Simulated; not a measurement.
Input:

Input:
```yaml
crystal:
  periodic: [false, false, false]
  atoms:
    - {symbol: C, position_ang: [-0.00000000, -0.00000000, -0.73641303]}
    - {symbol: N, position_ang: [0.00000000, 0.00000000, 0.42763309]}
    - {symbol: H, position_ang: [0.00000000, 0.00000000, 1.42504654]}
basis:
  gaussian:
    orbitals: def2-TZVP
hamiltonian:
  xc: {name: PBE}
relax: {f_tol: 0.003, max_steps: 100}
```

Q: Which total energy does the run end on?

A: -93.32283 Eh (PBE/def2-TZVP). The basis has 68 functions.
